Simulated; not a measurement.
Born–Oppenheimer molecular dynamics of C2H4 + C3H6 (15 atoms, charge 0, multiplicity 1). It starts from a relaxed structure.

All numbers below come from UKS PBE/STO-3G.

```
ensemble        : NVT, Langevin thermostat
time step       : 0.25 fs
steps asked     : 252
set temperature : 1500 K
friction        : 0.01 /fs
masses          : H 3.016 u
seed            : 227863
```

Frames 0.25 fs apart, positions in Å.

Velocities at 42.5 fs (Å/ps):

```
C -3.70 18.21 -12.82
C 1.53 -6.52 16.38
H -31.31 5.04 2.18
H -3.45 -5.68 -3.67
H -11.02 -5.01 -20.26
H 22.85 -8.97 -0.24
C 4.92 2.32 5.70
C 1.67 -2.86 -2.69
C 0.01 8.24 -3.51
H 6.33 0.00 -15.42
H 2.81 21.03 12.97
H -10.13 9.46 -17.98
H -5.73 -4.82 2.10
H -30.92 2.69 -5.02
H 21.38 -18.27 4.91
```

```xyz
15
Properties=species:S:1:pos:R:3 time_fs=42.5 energy_less_start_eV=1.624 T=759
C -0.263 -0.345 -2.831
C 0.013 0.778 -2.123
H -1.211 -0.796 -3.113
H 0.671 -0.984 -3.181
H 0.859 1.549 -1.994
H -0.925 1.319 -1.821
C 0.710 -0.606 1.558
C -0.869 -0.417 1.236
C 0.009 0.719 1.952
H 0.951 -0.988 2.534
H 1.268 -0.574 0.587
H -1.489 -1.134 1.812
H -1.042 -0.178 0.123
H 0.349 1.587 1.403
H -0.018 0.852 3.011
15
Properties=species:S:1:pos:R:3 time_fs=42.8 energy_less_start_eV=1.616 T=783
C -0.264 -0.340 -2.834
C 0.014 0.777 -2.119
H -1.219 -0.794 -3.112
H 0.670 -0.985 -3.182
H 0.856 1.547 -1.999
H -0.919 1.316 -1.821
C 0.711 -0.605 1.559
C -0.868 -0.417 1.235
C 0.009 0.721 1.951
H 0.953 -0.988 2.531
H 1.268 -0.568 0.591
H -1.492 -1.132 1.807
H -1.044 -0.180 0.124
H 0.341 1.588 1.402
H -0.013 0.847 3.013
15
Properties=species:S:1:pos:R:3 time_fs=43.0 energy_less_start_eV=1.605 T=825
C -0.264 -0.336 -2.838
C 0.014 0.775 -2.115
H -1.227 -0.793 -3.112
H 0.668 -0.986 -3.183
H 0.853 1.545 -2.004
H -0.913 1.314 -1.821
C 0.712 -0.604 1.560
C -0.867 -0.418 1.235
C 0.008 0.723 1.950
H 0.955 -0.988 2.527
H 1.269 -0.562 0.595
H -1.494 -1.129 1.802
H -1.044 -0.181 0.125
H 0.333 1.589 1.401
H -0.008 0.842 3.015
15
Properties=species:S:1:pos:R:3 time_fs=43.2 energy_less_start_eV=1.592 T=845
C -0.264 -0.331 -2.841
C 0.015 0.774 -2.111
H -1.234 -0.791 -3.112
H 0.665 -0.986 -3.183
H 0.850 1.543 -2.009
H -0.906 1.312 -1.822
C 0.713 -0.603 1.562
C -0.866 -0.418 1.234
C 0.008 0.725 1.949
H 0.958 -0.988 2.524
H 1.270 -0.556 0.599
H -1.497 -1.127 1.797
H -1.045 -0.182 0.127
H 0.325 1.590 1.399
H -0.002 0.837 3.017
15
Properties=species:S:1:pos:R:3 time_fs=43.5 energy_less_start_eV=1.581 T=854
C -0.265 -0.326 -2.844
C 0.016 0.773 -2.107
H -1.243 -0.789 -3.112
H 0.662 -0.986 -3.183
H 0.849 1.540 -2.014
H -0.899 1.311 -1.821
C 0.713 -0.602 1.563
C -0.864 -0.418 1.233
C 0.008 0.727 1.947
H 0.961 -0.989 2.521
H 1.270 -0.550 0.603
H -1.500 -1.124 1.792
H -1.046 -0.184 0.128
H 0.318 1.592 1.399
H 0.004 0.832 3.020
15
Properties=species:S:1:pos:R:3 time_fs=43.8 energy_less_start_eV=1.570 T=849
C -0.265 -0.322 -2.847
C 0.017 0.771 -2.103
H -1.251 -0.788 -3.111
H 0.659 -0.985 -3.183
H 0.847 1.536 -2.020
H -0.892 1.309 -1.822
C 0.714 -0.601 1.564
C -0.863 -0.419 1.233
C 0.007 0.728 1.945
H 0.964 -0.990 2.518
H 1.270 -0.543 0.608
H -1.504 -1.122 1.787
H -1.047 -0.186 0.130
H 0.310 1.593 1.397
H 0.009 0.828 3.023
15
Properties=species:S:1:pos:R:3 time_fs=44.0 energy_less_start_eV=1.556 T=862
C -0.265 -0.318 -2.849
C 0.017 0.769 -2.099
H -1.260 -0.786 -3.109
H 0.656 -0.984 -3.183
H 0.845 1.533 -2.025
H -0.886 1.308 -1.822
C 0.715 -0.600 1.565
C -0.861 -0.419 1.233
C 0.006 0.730 1.944
H 0.968 -0.992 2.515
H 1.271 -0.538 0.614
H -1.507 -1.119 1.781
H -1.048 -0.188 0.133
H 0.303 1.595 1.396
H 0.015 0.823 3.026
15
Properties=species:S:1:pos:R:3 time_fs=44.2 energy_less_start_eV=1.541 T=851
C -0.264 -0.314 -2.852
C 0.017 0.768 -2.095
H -1.268 -0.784 -3.107
H 0.653 -0.982 -3.182
H 0.843 1.528 -2.030
H -0.881 1.307 -1.823
C 0.715 -0.598 1.565
C -0.859 -0.419 1.232
C 0.005 0.731 1.943
H 0.972 -0.994 2.512
H 1.272 -0.533 0.619
H -1.510 -1.116 1.776
H -1.048 -0.191 0.135
H 0.295 1.598 1.395
H 0.021 0.818 3.029
15
Properties=species:S:1:pos:R:3 time_fs=44.5 energy_less_start_eV=1.526 T=868
C -0.264 -0.311 -2.855
C 0.017 0.766 -2.091
H -1.276 -0.781 -3.105
H 0.650 -0.980 -3.182
H 0.842 1.524 -2.035
H -0.876 1.307 -1.823
C 0.715 -0.597 1.565
C -0.858 -0.419 1.232
C 0.004 0.732 1.941
H 0.976 -0.997 2.509
H 1.274 -0.528 0.624
H -1.514 -1.113 1.770
H -1.047 -0.194 0.138
H 0.287 1.600 1.393
H 0.027 0.813 3.032
15
Properties=species:S:1:pos:R:3 time_fs=44.8 energy_less_start_eV=1.511 T=881
C -0.263 -0.307 -2.858
C 0.017 0.764 -2.087
H -1.284 -0.778 -3.103
H 0.646 -0.977 -3.181
H 0.840 1.519 -2.040
H -0.871 1.307 -1.822
C 0.715 -0.595 1.566
C -0.856 -0.419 1.232
C 0.003 0.733 1.940
H 0.981 -1.000 2.506
H 1.276 -0.524 0.629
H -1.518 -1.109 1.764
H -1.047 -0.197 0.141
H 0.279 1.602 1.392
H 0.033 0.808 3.035
15
Properties=species:S:1:pos:R:3 time_fs=45.0 energy_less_start_eV=1.495 T=887
C -0.262 -0.304 -2.860
C 0.018 0.762 -2.083
H -1.292 -0.776 -3.101
H 0.643 -0.973 -3.181
H 0.839 1.514 -2.045
H -0.868 1.307 -1.821
C 0.716 -0.594 1.566
C -0.854 -0.420 1.231
C 0.001 0.734 1.939
H 0.985 -1.004 2.503
H 1.278 -0.521 0.635
H -1.522 -1.105 1.758
H -1.046 -0.200 0.145
H 0.271 1.604 1.390
H 0.038 0.804 3.038
15
Properties=species:S:1:pos:R:3 time_fs=45.2 energy_less_start_eV=1.478 T=925
C -0.261 -0.301 -2.862
C 0.018 0.761 -2.079
H -1.300 -0.773 -3.098
H 0.640 -0.969 -3.180
H 0.837 1.509 -2.051
H -0.865 1.306 -1.820
C 0.716 -0.592 1.566
C -0.852 -0.420 1.230
C 0.000 0.735 1.938
H 0.990 -1.009 2.500
H 1.281 -0.517 0.640
H -1.527 -1.101 1.753
H -1.046 -0.203 0.150
H 0.263 1.606 1.389
H 0.044 0.799 3.041
```

Of the whole run (63 fs, mean temperature of the second half 949 K): The mean temperature of the second half is 37 % below the set value. A run of 0.063 ps of so small a system gives no equilibrium averages. Limits of this set-up: minimal basis.

The run took 14 min on 1 thread of Arm Neoverse V1, on a shared host, peak memory 0.12 GiB.
